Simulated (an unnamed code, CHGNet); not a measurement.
For K₃Sb (P6₃/mmc, No. 194), the machine-learned potential CHGNet-r²SCAN (trained on r²SCAN data) gives:

```
Property                                 Value
------------------------------  --------------
equilibrium lattice constant a         6.019 Å
c axis length                         11.001 Å
enthalpy of formation           -0.557 eV/atom
```

Task: What does r²SCAN (unnamed code, PAW) give for the same quantities?

Result: 
- lattice constant a: 6.072 Å (grows by 0.9 %)
- lattice parameter c: 10.762 Å (decreases by 2.2 %)
- formation enthalpy: -0.558 eV/atom (moves by -0.001 eV/atom)

Changes are worked out from the printed values.

Unless a cell is named, each level is at its own relaxed cell (CHGNet-r²SCAN 43.14, r²SCAN 42.95 Å³/atom).

Levels without +SOC leave out spin–orbit coupling, which shifts energies and cells of such heavy elements.

The unnamed code's density-functional and Hartree–Fock values are scalar-relativistic unless marked +SOC, with PAW data made under PBE.
